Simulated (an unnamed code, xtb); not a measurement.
C2H3Na: which of two structures lies lower

Structure a: a singlet given by its coordinates. Structure b: `C[C][Na]`, a triplet. Both are gas-phase species (loosely bound parts included), relaxed with B3LYP-D3(BJ)/def2-SVP.

a (Å):

```xyz
6

C    -0.0956   -1.7566    0.5606
C    -0.2802   -1.8403   -0.6336
Na    0.0511    1.0297   -0.2762
H     0.2075    2.9109   -0.4516
H     0.0658   -1.7123    1.6241
H    -0.4467   -1.9445   -1.6921
```

Close contacts (Å): C1–C2 1.21, C1–Na3 2.91, C2–Na3 2.91, C1–H5 1.08, C2–H6 1.08, Na3–H4 1.90.

b (Å):

```yaml
atoms:
  - { symbol: C, position_ang: [-0.9389, 1.2960, -1.2393] }
  - { symbol: C, position_ang: [0.2354, 1.3956, -0.3428] }
  - { symbol: Na, position_ang: [1.9665, 1.5430, 0.9770] }
  - { symbol: H, position_ang: [-1.2599, 2.2834, -1.6409] }
  - { symbol: H, position_ang: [-1.8326, 0.8663, -0.7332] }
  - { symbol: H, position_ang: [-0.7503, 0.6512, -2.1270] }
```

Problem. Estimate E(b) − E(a) at the level CCSD(T)/def2-TZVPP.

Solution. Calculated at CCSD(T)/def2-TZVPP: E(b) − E(a) = +0.743 eV, so structure a lies lower.

The same difference at several levels:

| level | geometry | E(b) − E(a) (eV) | departure from the last row (eV) | job, with rough time for the two |
| --- | --- | --- | --- | --- |
| B3LYP-D3(BJ)/def2-SVP | B3LYP-D3(BJ)/def2-SVP | +0.667 | −0.076 | optimisation, 35 s |
| HF/def2-TZVPP | B3LYP-D3(BJ)/def2-SVP | −0.160 | −0.903 | part of the CCSD(T) run |
| MP2/def2-TZVPP | B3LYP-D3(BJ)/def2-SVP | +0.859 | +0.116 | part of the CCSD(T) run |
| CCSD(T)/def2-TZVPP | B3LYP-D3(BJ)/def2-SVP | +0.743 |  | single point, 2.6 min |

HF/def2-TZVPP puts the two in the other order. The largest departure from CCSD(T)/def2-TZVPP is that of HF/def2-TZVPP, 0.903 eV. Levels run at GFN2-xTB geometries aren't shown. The triplet state of b needn't be its ground state.

With harmonic frequencies from B3LYP-D3(BJ)/def2-SVP (ideal gas, rigid rotor, one conformer each, 298.15 K, 1 atm): on the last row, ΔE + ΔZPE = +0.926 eV. A mode under 50 cm⁻¹ makes harmonic enthalpies and free energies unreliable, so none is given.

Open shells are spin-unrestricted. The correlated steps freeze 3 core orbitals; the last core shell of Na is correlated, in a basis made for valence electrons. ΔG holds the spin degeneracy. Codes used: unnamed code; the last row on 1 thread of Arm Neoverse V1 on a shared host.

Timing: 10 timed runs behind this (inputs of 6 atoms), on one thread of Arm Neoverse V1. The machines were shared, and the unnamed code was a development build.
